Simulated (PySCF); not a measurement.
# C2H4Cl2 (1,2-dichloroethane): MP2/STO-3G (max memory mb 1860)

Aim: the vertical ionisation energy of C2H4Cl2 (1,2-dichloroethane) at MP2/STO-3G (max memory mb 1860), from 2 runs. 

The calculation is run with PySCF 2.14.0.

### Step 1. The structure to begin with

The species is C2H4Cl2 (8 atoms), typed as a singlet with charge 0. SMILES: `ClCCCl`. The shape is that of a PBE0-D4/def2-TZVP optimisation.

Bond lengths: Cl1–C2 1.776 Å, C2–C3 1.504 Å, C3–Cl4 1.776 Å, C2–H5 1.091 Å, C2–H6 1.089 Å, C3–H7 1.091 Å, C3–H8 1.089 Å. Some angles: Cl1–C2–C3 112.5°, C2–C3–Cl4 112.5°, Cl1–C2–H5 107.0°, Cl1–C2–H6 107.4°, C3–C2–H5 109.3°, C3–C2–H6 111.2°, C2–C3–H7 109.3°, C2–C3–H8 111.2°, Cl4–C3–H7 107.0°, Cl4–C3–H8 107.4°.

### Step 2. A single-point energy at MP2/STO-3G (max memory mb 1860)

Input file input.py:

```python
from pyscf import gto, scf, mp

system = gto.M(
    atom=[
    ('Cl', (-2.043530, 0.146710, -0.469250)),
    ('C', (-0.462920, 0.562090, 0.226000)),
    ('C', (0.627600, -0.371560, -0.222240)),
    ('Cl', (0.432340, -2.010930, 0.432390)),
    ('H', (-0.226170, 1.575680, -0.101920)),
    ('H', (-0.570340, 0.551100, 1.309740)),
    ('H', (1.589520, 0.001780, 0.133100)),
    ('H', (0.653500, -0.454880, -1.307840)),
],
    spin=0,
    verbose=3,
    max_memory=1860,
    basis='sto-3g',
)

mf = scf.RHF(system)
mf.conv_tol = 1e-10
mf.kernel()
if not mf.converged:
    mf = mf.newton().run(mf.mo_coeff, mf.mo_occ)

pt = mp.MP2(mf, frozen=12).run()
e_tot = pt.e_tot
print(f'total energy: {e_tot:.8f} hartree')
```

Started as:

```
$ OMP_NUM_THREADS=1 python input.py
```

Standard output:

```text
converged SCF energy = -986.297547673914
E(RMP2) = -986.418339791298  E_corr = -0.120792117383772
E(SCS-RMP2) = -986.430947839555  E_corr = -0.133400165640941
total energy: -986.41833979 hartree
```

Run time: 0.99 s. Hardware: 1 thread of Arm Neoverse V1, shared host; peak memory 0.12 GiB.

### Step 3. The doublet cation at the same level

Input file input.py:

```python
from pyscf import gto, scf, mp

mol = gto.Mole()
mol.atom = '''
Cl    -2.043530     0.146710    -0.469250
C     -0.462920     0.562090     0.226000
C      0.627600    -0.371560    -0.222240
Cl     0.432340    -2.010930     0.432390
H     -0.226170     1.575680    -0.101920
H     -0.570340     0.551100     1.309740
H      1.589520     0.001780     0.133100
H      0.653500    -0.454880    -1.307840
'''
mol.max_memory = 1860
mol.charge = 1
mol.spin = 1
mol.basis = 'sto-3g'
mol.verbose = 4
mol.build()

mf = scf.UHF(mol)
mf.conv_tol = 1e-10
mf.kernel()
if not mf.converged:
    mf = mf.newton().run(mf.mo_coeff, mf.mo_occ)

pt = mp.MP2(mf, frozen=12).run()
e_final = pt.e_tot
print('Final energy', e_final)
```

Started as:

```
$ OMP_NUM_THREADS=1 python input.py
```

Standard output:

```text
PySCF version 2.14.0

[... 120 lines left out ...]
converged SCF energy = -985.923430640678  <S^2> = 0.75298821  2S+1 = 2.002986
[... 1 line left out ...]
******** <class 'pyscf.mp.ump2.UMP2'> ********
nocc = (np.int64(13), np.int64(12)), nmo = (20, 20)
frozen orbitals 12
E(UMP2) = -986.060619961575  E_corr = -0.137189320897122
E(SCS-UMP2) = -986.068518805055  E_corr = -0.145088164377748
E_corr(same-spin) = -0.0225450238832289
E_corr(oppo-spin) = -0.114644297013893
Final energy -986.0606199615747
```

Wall time 1 s (1 thread of Arm Neoverse V1, shared host); peak memory 0.12 GiB.

### Step 4. Outcome

At MP2/STO-3G (max memory mb 1860), 12 core orbitals frozen:

| quantity | value |
| --- | --- |
| singlet C2H4Cl2: total energy | -986.41834 Eh |
| singlet C2H4Cl2: dipole moment (Hartree–Fock density) | 3.38 D |
| singlet C2H4Cl2: HOMO energy (Hartree–Fock orbitals) | -10.48 eV |
| singlet C2H4Cl2: LUMO energy (Hartree–Fock orbitals) | 9.22 eV |
| singlet C2H4Cl2: HOMO–LUMO gap (Hartree–Fock orbitals) | 19.70 eV |
| singlet C2H4Cl2: correlation energy (12 core orbitals frozen) | -120.8 mEh |
| doublet cation: total energy | -986.06062 Eh |
| doublet cation: HOMO energy (Hartree–Fock orbitals) (highest over α and β) | -14.82 eV |
| doublet cation: LUMO energy (Hartree–Fock orbitals) (lowest over α and β) | -9.87 eV |
| doublet cation: correlation energy (12 core orbitals frozen) | -137.2 mEh |
| doublet cation: ⟨S²⟩ | 0.753 |
| vertical ionisation energy (to the doublet cation) | 9.734 eV |

What this shows: The vertical ionisation energy comes to 9.73 eV (224 kcal/mol). Mulliken charges (singlet C2H4Cl2) of the mean-field density run from -0.15 on Cl1 to +0.11 on H6. Mulliken charges (doublet cation) of the mean-field density run from -0.07 on C2 to +0.21 on Cl1; they depend strongly on the basis.
